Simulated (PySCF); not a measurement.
Work out the structure from these simulated measurements.

Formula: C4H10S.

| Item | Value |
| --- | --- |
| Triplet | lowest triplet excitation (Tamm–Dancoff): 4.96 eV [TDA B3LYP/def2-SVPD] |
| NMR, other nuclei | isotropic shieldings of nuclei other than C and H, by class: 547 (1 S) ppm [GIAO PBE0/pcSseg-1] |
| Valence photoelectron | vertical ionisation energy: 8.47 eV [ΔSCF B3LYP/def2-SVPD] |
| UV, first state | lowest singlet excitation: 5.31 eV (234 nm, f = 0.000) [TDDFT B3LYP/def2-SVPD] |
| Rotational structure | rotational constants A, B, C: 8.846, 1.846, 1.667 GHz [PBE0-D3(BJ)/def2-SVP] |
| Polarisability | 74.0 au [B3LYP/def2-SVPD] |
| Dipole | 1.71 D [B3LYP/def2-SVPD] |
| UV, strongest line | among the 10 lowest singlet transitions: S8 at 7.38 eV (168 nm, f = 0.042) [TDDFT B3LYP/def2-SVPD] |
| 1H NMR | chemical shifts (computed TMS as zero) by class: 2.05 (2 H), 1.92 (3 H), 1.37 (2 H), 0.96 (3 H) ppm [GIAO PBE0/pcSseg-1] |
| 13C NMR | chemical shifts (computed TMS as zero) by class: 40.3 (1 C), 25.7 (1 C), 18.7 (1 C), 15.7 (1 C) ppm [GIAO PBE0/pcSseg-1] |

The electronic properties come from PySCF, for the isolated species, density fitting. Levels stand in brackets. One conformer (not necessarily the lowest) at the PBE0-D3(BJ)/def2-SVP geometry, without solvent, vibrations or thermal averaging. NMR classes are plain means over equivalent atoms (diastereotopic ones count apart unless rotation or inversion swaps them), as if these changed places fast.

**Question.** What is the compound? Reason from the data.

**Answer.** Numbering: `[CH3:1][CH2:2][CH2:3][S:4][CH3:5]`. Its formula, C4H10S, gives 0 degrees of unsaturation, so no ring and no π bond. 4 carbons fall into 4 classes; from least to most shielded: sp3 carbon bound to sulfur [C3] (40.3 ppm), chain CH2 carbon [C2] (25.7 ppm), S-methyl carbon [C5] (18.7 ppm), methyl carbon [C1] (15.7 ppm). Hydrogen classes from least to most shielded: 2 H on an sp3 carbon bound to sulfur, C3 (2.05 ppm), 3 H on an S-methyl carbon, C5 (1.92 ppm, a mean of values up to 0.6 ppm apart in this geometry), 2 H on a chain CH2 carbon, C2 (1.37 ppm), 3 H on a methyl carbon, C1 (0.96 ppm). The other shieldings belong to: 547 ppm, sulfide sulfur [S4]. The first electron is taken from the HOMO, whose largest Löwdin shares are 0.70 on the sulfide sulfur, 0.10 on the S-methyl carbon and 0.09 on the sp3 carbon bound to sulfur. The optimised geometry has point group C1 and is an asymmetric top. Structure: methyl propyl sulfide (`CCCSC`). Computed isomers that give other values at the same levels: `CCSCC` (13C chemical shifts (computed TMS as zero) by class: 25.0 (2 C), 14.2 (2 C) ppm); `CC(C)(C)S` (13C chemical shifts (computed TMS as zero) by class: 44.3 (1 C), 36.1 (3 C) ppm); `CCCCS` (rotational constant A: 16.290 GHz; this holds for the one conformer computed). The assignments are read from this structure; whether some other isomer fits the data as well wasn't checked.

Shape of the structure used: `[CH3:1][CH2:2][CH2:3][S:4][CH3:5]`: C1–C2–C3–S4 -177°, C2–C3–S4–C5 -71°.

Wall time of the runs with 15 atoms in the input: PBE0/pcSseg-1 NMR shielding (3 runs), 10 to 21 s each; PBE0-D3(BJ)/def2-SVP geometry optimisation (2 runs), 23 to 58 s each; TDDFT B3LYP/def2-SVPD, 50 s. They ran on one thread of Arm Neoverse V1 (where recorded). The times give a sense of scale, and aren't a controlled comparison. Some hosts were shared with other jobs, which can slow a run.
